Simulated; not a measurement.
## Vertical ionisation from total energies

System: AlCl3 (SMILES [Cl][Al]([Cl])[Cl]), singlet, geometry from GFN2-xTB (such geometries of metal compounds can be far from the true shape). Level: the program with HF/6-31G. Sums are taken with unrounded values, so a last digit can differ.

Total energies at one geometry, open shells unrestricted:

| state | E (Eh) |
|---|---|
| charge +0, multiplicity 1 | -1620.45142 |
| charge +1, multiplicity 2 | -1620.01179 |
| charge +0, multiplicity 3 | -1620.19310 |

Q: Work out the vertical ionisation energy, the singlet-triplet gap.

A: IP = E(+1) - E(0) = 0.43962 Eh × 27.2114 eV/Eh = 11.96 eV. The triplet lies 0.25832 Eh = 7.03 eV above the singlet. All are values of this method in this basis, for the states on which the SCF converged; none is measured.
